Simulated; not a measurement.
Reaction (isomerisation): `C/C(C=O)=C\Cl` → `CC(=C=O)CCl`

Program: an electronic-structure code. Geometries: PBE0-D4/def2-TZVP. ΔE: electronic, gas phase. CCSD(T)/CBS is the MP2 limit (def2-TZVPP, def2-QZVPP) plus CCSD(T) − MP2 in def2-TZVPP, frozen cores. Functionals use def2-TZVPP. B3LYP here is the variant with VWN-RPA as its local correlation; programs differ in this. Each species was taken in one conformer, which may not be the lowest.

(1) Is it downhill or uphill in electronic energy at CCSD(T)/CBS, and by how much? (Estimate.)

(2) What do these levels give: PBE-D4, PBE0-D4, B3LYP-D4, ωB97M-V, r2SCAN, HF/def2-TZVPP, MP2/def2-TZVPP, SCS-MP2/def2-TZVPP, CCSD/def2-TZVPP, CCSD(T)/def2-TZVPP, HF/def2-QZVPP, MP2/CBS(def2)? (Estimate.)

Largest T1 diagnostic among the species: 0.013.

Answers

(1) The program gave: Uphill: ΔE = +19.2 kJ/mol.

(2) Computed: PBE-D4 12.6, PBE0-D4 12.8, B3LYP-D4 14.6, ωB97M-V 12.2, r2SCAN 13.1, HF/def2-TZVPP 14.1, MP2/def2-TZVPP 13.5, SCS-MP2/def2-TZVPP 14.7, CCSD/def2-TZVPP 17.7, CCSD(T)/def2-TZVPP 18.7, HF/def2-QZVPP 14.2, MP2/CBS(def2) 14.0 kJ/mol.

Wall times of runs on species here (11 atoms): PBE-D4/def2-TZVPP single point (2 runs), 2.8 to 3.1 s each; CCSD(T)/def2-TZVPP single point (2 runs), 4.4 to 4.7 min each. They ran on 4 threads of Arm Neoverse V1. The hosts were shared, so the times are rough. The program was a development build.
